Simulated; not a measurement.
# H₁₄NO₅+: geometry at several levels, part 3 of 3

The task, for H₁₄NO₅+: geometry at several levels. Charge +1.

Gaussian bases.

## 5. Relaxation, LDA/def2-SVP

Contents of input.yaml:

```yaml
crystal:
  periodic: [false, false, false]
  atoms:
    - { symbol: O, position_ang: [-0.82690631, 3.19306773, 0.25598649] }
    - { symbol: O, position_ang: [0.84923869, -0.35960044, -2.01270009] }
    - { symbol: O, position_ang: [-3.18663221, -0.98871745, 0.25227157] }
    - { symbol: O, position_ang: [1.119102, -0.7483311, 1.76639998] }
    - { symbol: O, position_ang: [2.82643822, -1.50538433, -0.35211683] }
    - { symbol: "N", position_ang: [-0.74873264, 0.3924759, 0.09806214] }
    - { symbol: H, position_ang: [-0.6339228, 3.7705307, -0.5056012] }
    - { symbol: H, position_ang: [-1.41260368, 3.73050225, 0.82044736] }
    - { symbol: H, position_ang: [1.59034325, -0.84849092, -1.57986372] }
    - { symbol: H, position_ang: [0.59325728, -0.90775552, -2.77658919] }
    - { symbol: H, position_ang: [-4.0428223, -0.70288434, -0.11688401] }
    - { symbol: H, position_ang: [-3.42854945, -1.55954599, 1.00501029] }
    - { symbol: H, position_ang: [1.8414755, -1.02494623, 1.15233756] }
    - { symbol: H, position_ang: [1.57104782, -0.32723113, 2.52003371] }
    - { symbol: H, position_ang: [3.01166168, -2.46553298, -0.37651601] }
    - { symbol: H, position_ang: [3.70412846, -1.08781677, -0.46225206] }
    - { symbol: H, position_ang: [-0.84249895, 1.43822262, 0.14159828] }
    - { symbol: H, position_ang: [-0.27808118, 0.11065788, -0.80942367] }
    - { symbol: H, position_ang: [-0.09812557, 0.05266379, 0.86352481] }
    - { symbol: H, position_ang: [-1.68484782, -0.07708368, 0.18438459] }
total_charge: 1
basis:
  gaussian: { orbitals: def2-SVP }
hamiltonian:
  xc: lda
relax:
  f_tol: 0.004
  max_steps: 150
```

Started as:

```bash
$ dft run input.yaml --threads 4 --pin off --max-ram 10240MiB --backend cpu --events-out ev --progress --plain --runs-dir out
```

Output, cut to the lines that bear on the results:

```text
Warning: RAYON_NUM_THREADS=4 ignored (pool sized by the plan → 4); use --threads N
[...]
Functional definition: SPW92
[...]
1699 factors; their error is unknown
[...]
mean field -11851.61731128 eV, -435.5389028747 hartree, gradient 6.1e-5 eV, S^2 0.000000; 0 other end points of the search recorded, 0 dependent functions left out
[...]
reference -11851.61735636 eV, -435.5389045316 hartree; 30, 30 occupied and 124, 124 virtual orbitals, 1699 factors
[...]
Atom 15 at     3.623458    -1.079398    -0.471560 Å, force    -0.000963    -0.000405    -0.000329 eV/Å
Atom 16 at    -0.824658     1.449190     0.144961 Å, force     0.000363    -0.000938    -0.000190 eV/Å
Atom 17 at    -0.234269     0.113365    -0.815029 Å, force    -0.000587     0.000282     0.000653 eV/Å
Atom 18 at    -0.061546     0.044121     0.858635 Å, force    -0.000692     0.000311    -0.000281 eV/Å
Atom 19 at    -1.665325    -0.083131     0.174834 Å, force     0.001067     0.000243     0.000191 eV/Å
Dipole moment:     0.157096    -0.082176    -0.017810 e Å
```

Run time: 8.8 s. Hardware: 4 threads of Intel Xeon Platinum 8375C at 2.90GHz (Ice Lake), shared host; peak memory 0.21 GiB.

Step by step:

```csv
step,E - E(step 1) (eV),largest force component (eV/Å)
1,0.0000,0.3712
2,-0.0743,0.2136
3,-0.0840,0.0811
4,-0.0848,0.0292
5,-0.0852,0.0076
6,-0.0853,0.0019
7,-0.0853,0.0079
8,-0.0853,0.0041
9,-0.0853,0.0019
```

Step 1 is the start.

Before: Bond lengths: O1–H7 0.975 Å, O1–H8 0.975 Å, O2–H9 0.988 Å, O2–H10 0.974 Å, O3–H11 0.975 Å, O3–H12 0.975 Å, O4–H13 0.988 Å, O4–H14 0.974 Å, O5–H15 0.978 Å, O5–H16 0.978 Å, N6–H17 1.051 Å, N6–H18 1.060 Å, N6–H19 1.061 Å, N6–H20 1.051 Å. Angles: H7–O1–H8 104.2°, H9–O2–H10 105.2°, H11–O3–H12 104.2°, H13–O4–H14 105.2°, H15–O5–H16 104.3°, H17–N6–H18 109.8°, H17–N6–H19 110.1°, H17–N6–H20 111.2°, H18–N6–H19 105.1°, H18–N6–H20 110.3°, H19–N6–H20 110.1°.

After: Bond lengths: O1–H7 0.976 Å, O1–H8 0.976 Å, O2–H9 0.994 Å, O2–H10 0.975 Å, O3–H11 0.976 Å, O3–H12 0.976 Å, O4–H13 0.994 Å, O4–H14 0.975 Å, O5–H15 0.980 Å, O5–H16 0.980 Å, N6–H17 1.059 Å, N6–H18 1.071 Å, N6–H19 1.071 Å, N6–H20 1.059 Å. Angles: H7–O1–H8 105.4°, H9–O2–H10 106.8°, H11–O3–H12 105.4°, H13–O4–H14 106.8°, H15–O5–H16 105.7°, H17–N6–H18 110.3°, H17–N6–H19 110.6°, H17–N6–H20 111.2°, H18–N6–H19 103.7°, H18–N6–H20 110.6°, H19–N6–H20 110.3°.

## 6. Relaxation, PBE-D4/def2-SVP

input.yaml, as its differences from that of step 5:

```diff
@@ -27,3 +27,4 @@
 hamiltonian:
-  xc: lda
+  xc: pbe
+  dispersion: d4
 relax:
```

Started as:

```bash
$ dft run input.yaml --threads 4 --pin off --max-ram 10240MiB --backend cpu --events-out ev --progress --plain --runs-dir out
```

Output, cut to the lines that bear on the results:

```text
Warning: RAYON_NUM_THREADS=4 ignored (pool sized by the plan → 4); use --threads N
[...]
Functional definition: PBE
[...]
1699 factors; their error is unknown
[...]
mean field -11927.11633491 eV, -438.3134408181 hartree, gradient 3.9e-5 eV, S^2 0.000000; 0 other end points of the search recorded, 0 dependent functions left out
[...]
reference -11927.11638297 eV, -438.3134425844 hartree; 30, 30 occupied and 124, 124 virtual orbitals, 1699 factors
[...]
Atom 15 at     3.700698    -1.145060    -0.461687 Å, force    -0.001043    -0.000263     0.000131 eV/Å
Atom 16 at    -0.842289     1.452672     0.140865 Å, force     0.000278    -0.000116     0.000007 eV/Å
Atom 17 at    -0.266381     0.128250    -0.810650 Å, force    -0.000230     0.000335     0.000372 eV/Å
Atom 18 at    -0.087606     0.070361     0.862140 Å, force     0.000025     0.000114     0.000186 eV/Å
Atom 19 at    -1.671610    -0.068975     0.182301 Å, force    -0.000799    -0.000556     0.000142 eV/Å
Dipole moment:     0.053033    -0.028286    -0.005397 e Å
```

Run time: 11 s. Hardware: 4 threads of Intel Xeon Platinum 8375C at 2.90GHz (Ice Lake), shared host; peak memory 0.22 GiB.

Relaxation path:

```csv
step,E - E(step 1) (eV),largest force component (eV/Å)
1,0.0000,0.0125
2,0.0000,0.0035
3,0.0000,0.0046
4,-0.0001,0.0085
5,-0.0001,0.0070
6,-0.0001,0.0054
7,-0.0001,0.0048
8,-0.0001,0.0017
```

Step 1 is the start.

Before: Bond lengths: O1–H7 0.975 Å, O1–H8 0.975 Å, O2–H9 0.988 Å, O2–H10 0.974 Å, O3–H11 0.975 Å, O3–H12 0.975 Å, O4–H13 0.988 Å, O4–H14 0.974 Å, O5–H15 0.978 Å, O5–H16 0.978 Å, N6–H17 1.051 Å, N6–H18 1.060 Å, N6–H19 1.061 Å, N6–H20 1.051 Å. Angles: H7–O1–H8 104.2°, H9–O2–H10 105.2°, H11–O3–H12 104.2°, H13–O4–H14 105.2°, H15–O5–H16 104.3°, H17–N6–H18 109.8°, H17–N6–H19 110.1°, H17–N6–H20 111.2°, H18–N6–H19 105.1°, H18–N6–H20 110.3°, H19–N6–H20 110.1°.

After: Bond lengths: O1–H7 0.975 Å, O1–H8 0.975 Å, O2–H9 0.988 Å, O2–H10 0.974 Å, O3–H11 0.975 Å, O3–H12 0.975 Å, O4–H13 0.988 Å, O4–H14 0.974 Å, O5–H15 0.978 Å, O5–H16 0.978 Å, N6–H17 1.051 Å, N6–H18 1.061 Å, N6–H19 1.061 Å, N6–H20 1.051 Å. Angles: H7–O1–H8 104.2°, H9–O2–H10 105.2°, H11–O3–H12 104.2°, H13–O4–H14 105.2°, H15–O5–H16 104.2°, H17–N6–H18 110.0°, H17–N6–H19 110.3°, H17–N6–H20 111.1°, H18–N6–H19 105.0°, H18–N6–H20 110.2°, H19–N6–H20 110.0°.

## 7. Geometries side by side

```csv
level,O1–H7 (Å),O1–H8 (Å),rotational constants (MHz),CPU time
HF/STO-3G,0.9835,0.9836,"1673.6, 955.24, 854.16",12 s
HF/6-31G*,0.9492,0.9492,"1465.5, 713.3, 639.59",50 s
LDA/def2-SVP,0.9757,0.9756,"1538.7, 877.75, 772.83",31 s
PBE-D4/def2-SVP,0.9751,0.9749,"1420.6, 842.17, 739.73",42 s
```

Constants are for the commonest isotopes at the equilibrium geometry; times are CPU times of the relaxations.

## 8. Summary of results

This closing draws on all 3 parts.

```
                quantity    value
O1–H7 at PBE-D4/def2-SVP  0.975 Å
O1–H8 at PBE-D4/def2-SVP  0.975 Å
```

In words: The O1–H7 distance spreads over 0.034 Å, from HF/6-31G* (shortest) to HF/STO-3G.
